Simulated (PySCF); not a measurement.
These 5 structures share the formula C5H8S. Computed with PySCF, PBE0-D3(BJ)/def2-SVP geometry optimisation, gas phase. One conformer each; no zero-point energy, no entropy. No frequencies were run at this level. Point groups hold within 0.08 Å.

**Question.** Order them by energy at this level, lowest first, and give relative energies in kcal/mol.
A. `[S:1]=[C:2]1[CH2:3][CH2:4][CH2:5][CH2:6]1` with S1–C2–C3–C4 167°, C2–C3–C4–C5 32°, C3–C4–C5–C6 -39°, C4–C5–C6–C2 32°
B. `[CH2:1]=[CH:2]/[CH:3]=[CH:4]\[S:5][CH3:6]` with C1–C2–C3–C4 180°, C3–C4–S5–C6 180°
C. `[CH2:1]=[CH:2][C@@H:3]1[CH2:4][C@H:5]1[SH:6]` with C1–C2–C3–C4 -147°, C4–C5–S6–H 144°
D. `[CH:1]1=[CH:2][S:3][CH2:4][CH2:5][CH2:6]1` with C1–C2–S3–C4 10°, C2–S3–C4–C5 -42°, S3–C4–C5–C6 65°, C4–C5–C6–C1 -50°
E. `[CH3:1][S:2][C@:3]12[CH2:4][C@H:5]1[CH2:6]2` with C1–S2–C3–C4 -100°

**Answer.** A (0.0), D (1.9), B (25.9), C (29.5), E (43.0).

As drawn, the lowest has a C=S bond, which the highest lacks; the highest has a three-membered ring, which the lowest lacks. Neighbours under 2.5 kcal/mol apart (S=C1CCCC1 and C1=CSCCC1) can change places with a better method, another conformer or zero-point energy.

```csv
SMILES,E (Eh),E rel (kcal/mol),dipole (D),point group,"A, B, C (MHz)"
S=C1CCCC1,-592.90003,0.0,2.94,C2,"6764, 1973, 1612"
C1=CSCCC1,-592.89705,1.9,1.65,C1,"4455, 3109, 1961"
C=C/C=C\SC,-592.85875,25.9,1.81,Cs,"11392, 1234, 1121"
C=C[C@@H]1C[C@H]1S,-592.85310,29.5,1.09,C1,"7159, 1431, 1285"
CS[C@]12C[C@H]1C2,-592.83151,43.0,0.80,Cs,"6120, 1963, 1920"
```

**Question.** As an exercise, what shares would exp(−E/RT) give at 298.15 K from these electronic energies alone (no entropy, no degeneracies)?

**Answer.** RT = 0.592 kcal/mol: S=C1CCCC1 95.9 %, C1=CSCCC1 4.1 %, C=C/C=C\SC under 0.1 %, C=C[C@@H]1C[C@H]1S under 0.1 %, CS[C@]12C[C@H]1C2 under 0.1 %.

Timing: 5 timed runs behind this (PBE0-D3(BJ)/def2-SVP geometry optimisation; inputs of 14 atoms) needed 16 to 57 s of wall time each (median 46 s), on one thread of Arm Neoverse N1 or Intel Xeon Platinum 8581C (where recorded). Some hosts were shared with other jobs, which can slow a run.
